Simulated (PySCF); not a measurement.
## Spin–spin coupling constants

Geometry (Å), atoms numbered from 1 in this order:
```xyz
6

O    -1.360   -0.865   -0.660
C    -0.756   -0.026   -0.096
F    -1.306    1.022    0.480
C     0.763    0.016    0.082
O     1.368    0.847    0.657
F     1.315   -1.024   -0.507
```

Couplings: B3LYP/pcJ-1 in PySCF 2.14, geometry PBE0-D3(BJ)/def2-SVP; gas phase, one conformer, non-relativistic. Couplings are averaged over pairs made equivalent by symmetry, fast rotation or ring inversion, so a value needn't be that of the named pair in this geometry, while other rotamers aren't included; one pair stands for each set, and the list holds those of at least 1.5 Hz over up to four bonds. One-bond C–F couplings come out tens of Hz too large with common functionals.

Isotopes: $^{13}$C, $^{19}$F, $^{17}$O. Couplings to quadrupolar nuclei such as 17O and 33S are rarely resolved in practice.

```tsv
pair	bonds	J (Hz)
O1, C2	1	23.4
C2, F3	1	-437.7
C2, C4	1	126.7
O1, F3	2	76.4
O1, C4	2	?
C2, F6	2	?
O1, O5	3	10.1
O1, F6	3	?
F3, F6	3	115.3
```

Estimate the withheld couplings, with signs.

## Answers


- $^{2}J$(O1,C4) = -6.8 Hz (angle at C2 126°)
- $^{2}J$(C2,F6) = 103.7 Hz (angle at C4 110°)
- $^{3}J$(O1,F6) = -5.3 Hz (dihedral angle 1°)

The B3LYP/pcJ-1 indirect spin-spin coupling run behind this (6 atoms in its input) needed 14 s (wall time) on one thread of Arm Neoverse V1, with a peak memory of 0.75 GiB. The host was shared with other jobs.
